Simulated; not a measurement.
Smallest direct gap on the k points sampled of rock-salt MgSe at several levels of theory

No measured gap is given here.

| level (code) | value (eV) | cell (Å³/atom) |
|---|---|---|
| LDA | ? | 20.35 |
| PBE | 2.57 | 20.35 |
| revPBE | 2.38 | 21.39 |
| PBE-D3(BJ) | ? | 19.94 |
| PBE-D4 | 2.64 | 20.15 |
| rVV10 | 2.25 | 21.14 |
| r²SCAN+rVV10 | 3.48 | 20.28 |
| HSE06+SOC | ? | 20.35 |
| HSE06-D3(BJ) | ? | 19.36 |
| r²SCAN0 | 4.79 | 20.35 |
| Hartree–Fock | 10.13 | 20.35 |
| G0W0@HSE06 | 4.37 | 20.35 |

Problem. What belongs in the gaps?

Solution. 
- LDA, value (eV): 2.35
- PBE-D3(BJ), value (eV): 2.71
- HSE06+SOC, value (eV): 3.42
- HSE06-D3(BJ), value (eV): 3.95

At these levels the smallest gap is indirect and lower: LDA 1.65, PBE 1.82, revPBE 1.85, PBE-D3(BJ) 1.85, PBE-D4 1.83, rVV10 1.67, r²SCAN+rVV10 2.47, HSE06+SOC 2.52, HSE06-D3(BJ) 2.76, r²SCAN0 3.80, Hartree–Fock 8.64, G0W0@HSE06 3.60 eV. Computed values are for a static lattice. Levels without +SOC have no spin–orbit coupling; where heavier elements are present it shifts gaps, mostly down, and can invert bands.  G0W0@HSE06: GW on a hybrid start was not checked against another program. Values are at the measured cell; revPBE at the level's own relaxed cell; PBE-D3(BJ) at the level's own relaxed cell; PBE-D4 at the level's own equilibrium cell; rVV10 at the level's own equilibrium cell; r²SCAN+rVV10 at the level's own relaxed cell; HSE06-D3(BJ) at the level's own relaxed cell. Cutoffs and k meshes differ between the levels. The program's density-functional and Hartree–Fock values are scalar-relativistic unless marked +SOC, with PAW data made under PBE.
